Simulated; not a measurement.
**bcc Cs: surface energy of the (111) face by level of theory**

No measured value is used here.

```json
[
 {"level (code)": "LDA", "value (J/m²)": "___"},
 {"level (code)": "PBE", "value (J/m²)": "0.08"},
 {"level (code)": "PBEsol", "value (J/m²)": "0.10"},
 {"level (code)": "r²SCAN", "value (J/m²)": "0.09"}
]
```

Task: Some entries are withheld; supply them.

Result: 
- LDA, value (J/m²): 0.11

Computed faces are unreconstructed. Each level is taken at its own relaxed cell. The program's density-functional and Hartree–Fock values are scalar-relativistic unless marked +SOC, with PAW data made under PBE.
